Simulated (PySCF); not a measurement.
Someone meant to run HF/cc-pVDZ, IEF-PCM(water) run with PySCF on C2H2Cl, charge -1, singlet, at the geometry of the source list.

Input for PySCF:
```python
from pyscf import gto, scf, solvent

mol = gto.Mole()
mol.atom = '''
    C    -0.306533   -0.145510    0.000000
    C     0.996690    0.126981    0.000000
    Cl   -0.938088   -1.756506    0.000000
    H    -1.077631    0.615437    0.000000
    H     1.325563    1.159599    0.000000
'''
mol.basis = 'cc-pvdz'
mol.charge = -1
mol.spin = 0
mol.verbose = 4
mol.build()

mf = scf.RHF(mol)
mf = mf.PCM()
mf.with_solvent.method = 'IEF-PCM'
mf.with_solvent.eps = 'water'
mf.kernel()
```

Output, abridged:

```
[INPUT]  4 H     -1.077631000000   0.615437000000   0.000000000000 AA   -2.036427453341   1.163007376924   0.000000000000 Bohr   0.0
[INPUT]  5 H      1.325563000000   1.159599000000   0.000000000000 AA    2.504951030857   2.191324524320   0.000000000000 Bohr   0.0

nuclear repulsion = 80.7994320349049
number of shells = 21
number of NR pGTOs = 107
number of NR cGTOs = 56
basis = cc-pvdz
ecp = {}

******** <class 'pyscf.solvent._attach_solvent.PCMRHF'> ********
method = PCMRHF
initial guess = minao
damping factor = 0
level_shift factor = 0
DIIS = <class 'pyscf.scf.diis.CDIIS'>
diis_start_cycle = 1
diis_space = 8
diis_damp = 0
SCF conv_tol = 1e-09
SCF conv_tol_grad = None
SCF max_cycles = 50
direct_scf = True
direct_scf_tol = 1e-13
******** <class 'pyscf.solvent.pcm.PCM'> (In testing) ********

WARN: PCM is an experimental feature. It is still in testing.
Features and APIs may be changed in the future.

lebedev_order = 29 (302 grids per sphere)
eps = water
frozen = False
Set gradient conv threshold to 3.16228e-05
Initial guess from minao.
Traceback (most recent call last):
  File "input.py", line 21, in <module>
  File "<string>", line 2, in kernel
  File "site-packages/pyscf/scf/hf.py", line 2099, in scf
  File "site-packages/pyscf/scf/hf.py", line 132, in kernel
  File "site-packages/pyscf/solvent/_attach_solvent.py", line 88, in get_veff
  File "site-packages/pyscf/solvent/ddcosmo.py", line 764, in kernel
  File "site-packages/pyscf/solvent/pcm.py", line 470, in _get_vind
  File "site-packages/pyscf/solvent/pcm.py", line 433, in build
TypeError: unsupported operand type(s) for -: 'str' and 'float'
```

Q: Diagnose this run.

A: Eps was given the solvent's name. The program stops before any SCF cycle: `TypeError: unsupported operand type(s) for -: 'str' and 'float'`. Mend: 78.3553.
```diff
 mf.with_solvent.method = 'IEF-PCM'
-mf.with_solvent.eps = 'water'
+mf.with_solvent.eps = 78.3553
 mf.kernel()
```
The mended run converges to -536.40024 Eh.
